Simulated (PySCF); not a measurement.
## HOMO energy and vertical ionisation energy

PBE0-D3(BJ)/ma-def2-TZVP single points (PySCF) on relaxed neutral molecules. The ionisation energy is the difference of two SCF energies at the neutral's structure.

| molecule | −ε(HOMO) / eV | vertical ionisation energy / eV |
| --- | --- | --- |
| acetone, `CC(C)=O` (C3H6O) | 7.26 | 9.55 |
| diethyl ether, `CCOCC` (C4H10O) | 7.32 | ? |
| `O=CC=O` (C2H2O2) | 7.91 | 10.40 |
| methanol, `CO` (CH4O) | 7.97 | 10.80 |
| `COC(C)=O` (C3H6O2) | 8.03 | 10.34 |
| acetic acid, `CC(=O)O` (C2H4O2) | 8.16 | 10.63 |
| `O=CO` (CH2O2) | 8.59 | 11.32 |

Fit a straight line to the complete rows and predict the ionisation energy of diethyl ether, `CCOCC` (C4H10O).

IE = 0.174 + 1.294·(−ε) (6 points, rms 0.16 eV, correlation 0.952). At 7.32 this gives 9.65 eV; the calculation itself gave 9.45 eV, so the fit is off by 0.20.

(diethyl ether) Structures, frequencies and single points took 3.4 min of wall time on 1 thread of Arm Neoverse N1 (shared host), launched as `OMP_NUM_THREADS=1 python redox_run.py task.json out`.
